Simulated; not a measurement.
Seven cases of atomisation energy of first-row species (electronic energies, kcal/mol); geometries: B3LYP-D3(BJ)/def2-TZVP. The cases were drawn at random from those of this class that have a high level and all functionals, leaving out states under which another spin lies or may lie. Left out are anions, K, Ca, elements past Kr, ionisation of Li, Na and Mg, pi-pi* triplets of linear molecules and other triplets made from a closed-shell parent. Runs that doubt their state, and full CI more than 15 mEh from coupled cluster, are set aside; a case stays where another high level and all functionals remain. AFQMC serves as high level only in triple zeta or larger, with a steady walk, a bar under 0.8 kcal/mol and agreement with other high levels or trials where they ran; where none ran, an unstable determinant or (outside 3d species) a high T1 diagnostic also bars it, so strongly correlated cases are thinned. No case was kept or dropped by the size of a functional's miss. High levels with a bar over 0.5 kcal/mol are left out too, and the seventh case lies inside the range of the six. Affinities count positive where energy is released, gaps as the second state minus the first. B3LYP is by the program in def2-TZVPD. High levels: P = CCSD(T)/CBS(cc-pVTZ,cc-pVQZ) + [CCSDT(Q) - CCSD(T)]/cc-pVDZ + core + X2C; Q = CCSD(T)/CBS(def2-TZVPP,def2-QZVPP) + [CCSDT(Q) - CCSD(T)]/def2-SVP; R = CCSD(T)/CBS(def2-TZVPP,def2-QZVPP) + [CCSDT(Q) - CCSD(T)]/def2-TZVPP + [CCSDTQ - CCSDT(Q)]/def2-SVP. Radicals and triplets start from unrestricted determinants; spin-orbit coupling is neglected. Cores are frozen in correlated methods. Rows without X2C or -DK are non-relativistic. CBS(X,Y): correlation extrapolated as X^-3, Hartree-Fock from the larger set. A bracket is a step between two methods taken in the basis named. Functionals run without relativity, which enters their misses. '+ core + X2C': CCSD(T) terms for core correlation (cc-pwCVTZ) and scalar relativity (cc-pVTZ-DK). Where a partner has so few electrons that a lower coupled-cluster level is exact, that level stands in. The restricted determinant of Be ([Be], singlet) is unstable towards broken spin symmetry in at least one set run. The UHF reference of C3H3O (C=C[C]=O, doublet) is spin-contaminated (<S^2> up to 0.11 over the pure value in the sets run). The spin of CH3Be ([Be][CH3], doublet) was assumed, and the state is the lowest solution found for it.

| case | B3LYP | level | high level |
|---|---|---|---|
| C3H5F (fluorocyclopropane, SMILES FC1CC1) | 854.3 | P | 861.3 |
| C2H6Be (SMILES [CH3][Be][CH3]) | 765.5 | Q | 762.1 |
| C3H4O (SMILES C#CCO) | 792.7 | P | 800.7 |
| C3H8O (SMILES CCOC) | 1089.3 | P | 1097.7 |
| C3H3O (SMILES C=C[C]=O, doublet) | 730.9 | P | 730.1 |
| CH3Be (SMILES [Be][CH3], doublet) | 363.6 | R | 358.5 |
| B2F3 (SMILES F[B]B(F)F, doublet) | 526.8 | P | withheld |

Task: Fit a straight line from B3LYP to the high level over the first six rows by least squares, predict the seventh, and compare with the calculation.

Result: Means: B3LYP 766.05, high level 768.40. Sxx = 276191, Sxy = 281819, slope 1.0204, intercept -13.28 kcal/mol; residual standard deviation 4.3 kcal/mol. Seventh row: 1.0204·(526.8) -13.28 = 524.3 kcal/mol. The calculation gave 528.0 kcal/mol: the line differs from it by -3.7, B3LYP itself by -1.2.
